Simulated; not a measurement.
```yaml
crystal:
  periodic: [true, true, true]
  atoms:
    - {symbol: N, position_ang: [-1.286748, -0.249631, 0.196212]}
    - {symbol: C, position_ang: [-0.096423, 0.217719, 0.554976]}
    - {symbol: S, position_ang: [0.255436, 0.948752, 1.981055]}
    - {symbol: C, position_ang: [0.989171, 0.035986, -0.470865]}
    - {symbol: F, position_ang: [0.524853, -0.595792, -1.614590]}
    - {symbol: H, position_ang: [-1.413813, -0.685836, -0.702632]}
    - {symbol: H, position_ang: [-2.059995, -0.162197, 0.833590]}
    - {symbol: H, position_ang: [1.790688, -0.568621, -0.042754]}
    - {symbol: H, position_ang: [1.385432, 1.013320, -0.751991]}
basis:
  gaussian: {orbitals: 6-31G}
hamiltonian: {xc: {name: rPW86-PBE}, dispersion: rvv10}
```

```sh
$ dft run in.yaml --threads 2 --pin off --events-out ev --progress --plain --max-ram 4352MiB
```

(1) How does the program answer? (An estimate is asked.)

## Answers

(1) The program gave: The program refused the input.
```
Error: YAML parse error: error: line 2 column 3: crystal: missing field `lattice` (a structure is typed as `lattice` and `atoms`, a molecule's as `atoms` in Å alone, or read from a run's directory, `checkpoint`)
 --> <input>:2:3
1 | crystal:
2 |   periodic: [true, true, true]
3 |   atoms:
4 |     - {symbol: N, position_ang: [-1.286748, -0.249631, 0.196212]}
```
